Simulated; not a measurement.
**SO₂F−: geometry optimisation**

The task: find the minimum of SO₂F− nearest to the start.

The runs use an electronic-structure code; RKS wB97M-V/def2-SVPD.

### 1 Starting geometry

4 atoms, charge -1, spin multiplicity 1.

Atoms are counted from 1 here; the program's logs count them from 0.

Bond lengths: O2–S3 1.517 Å, S3–O4 1.517 Å. Angles: O2–S3–O4 112.8°.

As a file:

```xyz
4

F     0.0804   -0.0296   -1.5914
O    -0.4212    1.2372    0.6457
S    -0.4185   -0.2123    0.1987
O     0.7592   -0.9953    0.7470
```

### 2 Relaxation

File input.yaml:

```yaml
crystal:
  periodic: [false, false, false]
  atoms:
    - { symbol: F, position_ang: [0.08044, -0.029641, -1.591394] }
    - { symbol: O, position_ang: [-0.421154, 1.237195, 0.645748] }
    - { symbol: S, position_ang: [-0.418524, -0.21228, 0.198656] }
    - { symbol: O, position_ang: [0.759239, -0.995274, 0.746991] }
total_charge: -1
basis:
  gaussian: { orbitals: def2-SVPD }
hamiltonian:
  xc: { name: wB97M-V }
output:
  forces: true
relax:
  f_tol: 0.003
  max_steps: 120
```

The run is started by

```sh
$ dft run input.yaml --threads 1 --pin off --max-ram 2560MiB --backend cpu --events-out ev --progress --plain --runs-dir out
```

Standard output:

```text
Warning: RAYON_NUM_THREADS=1 ignored (pool sized by the plan → 1); use --threads N
The last accepted step is kept in <dir> (removed where the run ends without a failure and the disk answers)
Engine: dft, aarch64-unknown-linux-gnu
Functional definition: wB97M-V
  parameter omega = 0.3/bohr
  parameter cx = 0.15
  parameter cx01 = 1.007
  parameter cx10 = 0.259
  parameter css00 = 0.443
  parameter css04 = -1.437
  parameter css10 = -4.535
  parameter css20 = -3.390
  parameter css43 = 4.278
  parameter cos00 = 1.000
  parameter cos10 = 1.358
  parameter cos20 = 2.924
  parameter cos21 = -8.812
  parameter cos60 = -1.390
  parameter cos61 = 9.142
  parameter b = 6.0
  parameter c = 0.01
  gx(w, u) = 1 - cx + cx01*u + cx10*w
  gss(w, u) = css00 + css04*u^4 + css10*w + css20*w^2 + css43*w^4*u^3
  gos(w, u) = cos00 + cos10*w + (cos20 + cos21*u)*w^2 + (cos60 + cos61*u)*w^6
  exchange = spin_sum(e_x_unif_sr(omega)*gx(b97_w, b97_u_x)) + cx*exact_x_sr(omega) + exact_x_lr(omega)
  correlation = spin_sum(e_c_pw_mod_same_spin*gss(b97_w, b97_u_same))
      + integral(e_c_pw_mod_opposite_spin*gos(b97_w_opposite, b97_u_opposite)) + vv10(b, c)
825 factors; their error is unknown
307 factors; integrals over basis functions are off by at most 3.0e-6 eV
mean field evaluation 1: about -17631.8979 eV, gradient 5.1e1 eV
mean field evaluation 2: about -17629.0339 eV, gradient 6.8e1 eV
mean field evaluation 4: about -17637.1430 eV, gradient 2.3e0 eV
mean field evaluation 8: about -17637.1516 eV, gradient 2.6e-2 eV
mean field evaluation 16: about -17637.2074 eV, gradient 2.3e-4 eV
mean field -17637.20744625 eV, -648.1554187213 hartree, gradient 3.2e-5 eV, S^2 0.000000; 0 other end points of the search recorded, 0 dependent functions left out
the calculation of the forces begins
reference -17637.20749218 eV, -648.1554204092 hartree; 21, 21 occupied and 75, 75 virtual orbitals, 825 factors
relax step   1: F+E_penalty+E_count = -17637.20744625 eV  Δ(F+E_penalty+E_count) = +0.000e0 eV  max|allowed force component| = 1.452e0 eV/Å  Δτ_max = 0.0000 Å  (33 SCF iters, accepted)
these checks for a lower state are left out or cut short: starts, cluster_reference, orbital_swaps, neighbouring_geometries, increment
825 factors; their error is unknown
307 factors; integrals over basis functions are off by at most 2.8e-6 eV
mean field -17637.25545202 eV, -648.1571829007 hartree, gradient 1.0e-5 eV, S^2 0.000000; 0 other end points of the search recorded, 0 dependent functions left out
the calculation of the forces begins
reference -17637.25549777 eV, -648.1571845820 hartree; 21, 21 occupied and 75, 75 virtual orbitals, 825 factors
relax step   2: F+E_penalty+E_count = -17637.25545202 eV  Δ(F+E_penalty+E_count) = -4.801e-2 eV  max|allowed force component| = 8.001e-1 eV/Å  Δτ_max = 0.0246 Å  (36 SCF iters, accepted)
these checks for a lower state are left out or cut short: starts, cluster_reference, orbital_swaps, neighbouring_geometries, increment
825 factors; their error is unknown
307 factors; integrals over basis functions are off by at most 2.6e-6 eV
mean field evaluation 32: about -17637.2831 eV, gradient 1.9e-4 eV
mean field -17637.28307754 eV, -648.1581981197 hartree, gradient 1.6e-5 eV, S^2 0.000000; 0 other end points of the search recorded, 0 dependent functions left out
the calculation of the forces begins
reference -17637.28312300 eV, -648.1581997905 hartree; 21, 21 occupied and 75, 75 virtual orbitals, 825 factors
relax step   3: F+E_penalty+E_count = -17637.28307754 eV  Δ(F+E_penalty+E_count) = -2.763e-2 eV  max|allowed force component| = 2.278e-1 eV/Å  Δτ_max = 0.0415 Å  (36 SCF iters, accepted)
these checks for a lower state are left out or cut short: starts, cluster_reference, orbital_swaps, neighbouring_geometries, increment
825 factors; their error is unknown
307 factors; integrals over basis functions are off by at most 2.6e-6 eV
mean field -17637.28407150 eV, -648.1582346473 hartree, gradient 7.4e-6 eV, S^2 0.000000; 0 other end points of the search recorded, 0 dependent functions left out
the calculation of the forces begins
reference -17637.28411698 eV, -648.1582363183 hartree; 21, 21 occupied and 75, 75 virtual orbitals, 825 factors
relax step   4: F+E_penalty+E_count = -17637.28407150 eV  Δ(F+E_penalty+E_count) = -9.940e-4 eV  max|allowed force component| = 2.465e-2 eV/Å  Δτ_max = 0.0037 Å  (35 SCF iters, accepted)
these checks for a lower state are left out or cut short: starts, cluster_reference, orbital_swaps, neighbouring_geometries, increment
825 factors; their error is unknown
307 factors; integrals over basis functions are off by at most 2.6e-6 eV
mean field -17637.28409890 eV, -648.1582356541 hartree, gradient 1.5e-5 eV, S^2 0.000000; 0 other end points of the search recorded, 0 dependent functions left out
the calculation of the forces begins
reference -17637.28414437 eV, -648.1582373249 hartree; 21, 21 occupied and 75, 75 virtual orbitals, 825 factors
relax step   5: F+E_penalty+E_count = -17637.28409890 eV  Δ(F+E_penalty+E_count) = -2.740e-5 eV  max|allowed force component| = 3.733e-3 eV/Å  Δτ_max = 0.0013 Å  (29 SCF iters, accepted)
these checks for a lower state are left out or cut short: starts, cluster_reference, orbital_swaps, neighbouring_geometries, increment
825 factors; their error is unknown
307 factors; integrals over basis functions are off by at most 2.6e-6 eV
mean field -17637.28409867 eV, -648.1582356458 hartree, gradient 3.5e-5 eV, S^2 0.000000; 0 other end points of the search recorded, 0 dependent functions left out
the calculation of the forces begins
reference -17637.28414414 eV, -648.1582373166 hartree; 21, 21 occupied and 75, 75 virtual orbitals, 825 factors
relax step   6: F+E_penalty+E_count = -17637.28409867 eV  Δ(F+E_penalty+E_count) = +2.257e-7 eV  max|allowed force component| = 6.605e-3 eV/Å  Δτ_max = 0.0004 Å  (24 SCF iters, rejected (line search))
these checks for a lower state are left out or cut short: starts, cluster_reference, orbital_swaps, neighbouring_geometries, increment
825 factors; their error is unknown
307 factors; integrals over basis functions are off by at most 2.6e-6 eV
mean field -17637.28409997 eV, -648.1582356935 hartree, gradient 2.4e-5 eV, S^2 0.000000; 0 other end points of the search recorded, 0 dependent functions left out
the calculation of the forces begins
reference -17637.28414544 eV, -648.1582373643 hartree; 21, 21 occupied and 75, 75 virtual orbitals, 825 factors
relax step   7: F+E_penalty+E_count = -17637.28409997 eV  Δ(F+E_penalty+E_count) = -1.073e-6 eV  max|allowed force component| = 9.712e-4 eV/Å  Δτ_max = 0.0002 Å  (25 SCF iters, accepted)
825 factors; their error is unknown
307 factors; integrals over basis functions are off by at most 2.6e-6 eV
mean field evaluation 64: about -17629.4218 eV, gradient 6.7e1 eV
mean field -17637.28409997 eV, -648.1582356935 hartree, gradient 2.4e-5 eV, S^2 0.000000; 1 other end points of the search recorded, 0 dependent functions left out
the calculation of the forces begins
reference -17637.28414544 eV, -648.1582373643 hartree; 21, 21 occupied and 75, 75 virtual orbitals, 825 factors
Total energy: -17637.28414544 eV, -648.1582373643 hartree
Atom 0 at     0.078904    -0.027279    -1.521391 Å, force     0.000354     0.000186    -0.000034 eV/Å
Atom 1 at    -0.411371     1.215299     0.618353 Å, force     0.000006     0.000070    -0.000472 eV/Å
Atom 2 at    -0.415245    -0.211153     0.185272 Å, force    -0.000439    -0.000188     0.000971 eV/Å
Atom 3 at     0.747713    -0.976867     0.717768 Å, force     0.000079    -0.000068    -0.000466 eV/Å
Dipole moment:    -0.329598    -0.175072    -0.017656 e Å
```

Run time: 82 s. Hardware: 1 thread of Arm Neoverse V1, shared host; peak memory 0.24 GiB.

Relaxation path:

```tsv
step	energy from step 1 (eV)	largest force component (eV/Å)
1	0.0000	1.4522
2	-0.0480	0.8001
3	-0.0756	0.2278
4	-0.0766	0.0247
5	-0.0767	0.0037
6	-0.0767	0.0066
7	-0.0767	0.0010
```

Bonds that changed most:

```tsv
bond	before (Å)	after (Å)	change (Å)
F1–S3	1.867	1.786	-0.081
S3–O4	1.517	1.491	-0.026
O2–S3	1.517	1.491	-0.026
```

### 3 Results

| quantity | value |
| --- | --- |
| energy gained | 0.0767 eV |
| root mean square move | 0.044 Å |

Bond lengths: F1–S3 1.786 Å, O2–S3 1.491 Å, S3–O4 1.491 Å. Angles: F1–S3–O2 100.3°, F1–S3–O4 100.3°, O2–S3–O4 112.7°. No frequencies were computed here.
